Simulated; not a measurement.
A run for the program: R-CCSD(T)/aug-cc-pV(T+d)Z on PH3 (SMILES P). Files ending in .json are basis or fitting sets from the Basis Set Exchange.

Input:
```yaml
crystal:
  periodic: [false, false, false]
  atoms:
    - {symbol: P, position_ang: [-0.36015277, 0.22824267, -0.07538392]}
    - {symbol: H, position_ang: [0.78130393, -0.17925121, 0.66057054]}
    - {symbol: H, position_ang: [0.36734412, 1.17819255, -0.83874835]}
    - {symbol: H, position_ang: [-0.74946775, 1.18355776, 0.89774846]}
basis:
  gaussian:
    orbitals: aug-cc-pV_T+d_Z.json
magnetization: {spin_polarized: false}
correlation: {method: ccsd_t, electrons: outside_noble_gas}
scf: {lower_state_search: off}
```

The head of its log:

```
Functional definition: HF
[...]
these checks for a lower state are left out or cut short: stability, starts, cluster_reference, orbital_swaps, neighbouring_geometries, increment
integrals: 0.20 GiB planned
685 factors; integrals over basis functions are off by at most 8.6e-4 eV
mean field: 0.20 GiB planned
mean field evaluation 1: about -9319.0160 eV, gradient 9.8e0 eV
mean field evaluation 2: about -9319.0161 eV, gradient 9.8e0 eV
mean field evaluation 4: about -9319.6285 eV, gradient 1.1e0 eV
mean field evaluation 8: about -9319.6373 eV, gradient 4.5e-4 eV
mean field -9319.63732958 eV, -342.4903547851 hartree, gradient 1.3e-6 eV, S^2 0.000000; 0 other end points of the search recorded, 0 dependent functions left out
5 core orbitals not correlated
reference -9319.63732958 eV, -342.4903547851 hartree; 4, 4 occupied and 115, 115 virtual orbitals, 685 factors
```

Q: What total energy does the run end on?

A: -342.6990 hartree (reference determinant -342.4904, T1 diagnostic 0.014).
